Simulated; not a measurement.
Input file:

```yaml
crystal:
  periodic: [false, false, false]
  atoms:
    - {symbol: Si, position_ang: [0.000000, 0.000000, 0.000000]}
    - {symbol: B, position_ang: [0.000000, 0.000000, 1.853300]}
basis:
  gaussian: {orbitals: aug-cc-pVDZ}
total_charge: -1
magnetization: {spin_polarized: false}
correlation: {method: ccsdt_q_b, electrons: outside_noble_gas}
accuracy: high
scf: {lower_state_search: off}
```

```sh
$ dft run in.yaml --threads 1 --pin off --events-out ev --progress --plain --max-ram 2393MiB
```

Log:

```
these checks for a lower state are left out or cut short: stability, starts, cluster_reference, orbital_swaps, neighbouring_geometries, increment
869 factors; integrals over basis functions are off by at most 3.8e-9 eV
mean field evaluation 1: about -8527.2413 eV, gradient 1.1e1 eV
mean field evaluation 2: about -8527.2435 eV, gradient 1.1e1 eV
mean field evaluation 4: about -8528.2309 eV, gradient 2.6e0 eV
mean field evaluation 8: about -8528.3319 eV, gradient 2.9e-1 eV
mean field -8528.33510117 eV, -313.4105342547 hartree, gradient 2.7e-8 eV, S^2 0.000000; 0 other end points of the search recorded, 0 dependent functions left out
6 core orbitals not correlated: weight in the atoms' cores, before any rotation towards them, 1.000 or more for the frozen orbitals, at most 0.000 for the correlated occupied ones
reference -8528.33510117 eV, -313.4105342547 hartree; 4, 4 occupied and 40, 40 virtual orbitals, 869 factors
second order -5.65671554 eV of doubles, -0.00000000 eV of singles
cycle   1  -5.50752342 eV  change    1.5e-1 eV  update   1.8e-1
cycle   2  -6.08419034 eV  change   -5.8e-1 eV  update   1.3e-1
cycle   3  -6.58179390 eV  change   -5.0e-1 eV  update   5.2e-2
cycle   4  -6.64878833 eV  change   -6.7e-2 eV  update   3.1e-2
cycle   5  -6.61209029 eV  change    3.7e-2 eV  update   1.8e-2
cycle   6  -6.65644286 eV  change   -4.4e-2 eV  update   7.9e-3
...
cycle  26  -6.66248065 eV  change   -1.1e-7 eV  update   1.4e-7
cycle  27  -6.66248072 eV  change   -6.6e-8 eV  update   1.0e-7
cycle  28  -6.66248064 eV  change    7.9e-8 eV  update   7.6e-8
cycle  29  -6.66248062 eV  change    2.7e-8 eV  update   6.7e-8
cycle  30  -6.66248059 eV  change    2.5e-8 eV  update   3.4e-8
cycle  31  -6.66248056 eV  change    2.7e-8 eV  update   2.1e-8
cycle  32  -6.66248055 eV  change    1.1e-8 eV  update   8.7e-9
cycle  33  -6.66248055 eV  change    6.8e-9 eV  update   4.5e-9
cycle  34  -6.66248054 eV  change    5.8e-9 eV  update   1.9e-9
cycle  35  -6.66248054 eV  change  -7.3e-10 eV  update  9.3e-10
perturbative correction -0.06920759 eV, -0.0025433322 hartree
Total energy: -8535.06678930 eV, -313.6579192308 hartree
Checks for a lower state left out: stability, starts, cluster_reference, orbital_swaps, neighbouring_geometries, increment
```

Ran on 1 thread of Intel Xeon, shared host: 33 s wall, 0.37 GiB peak host memory.
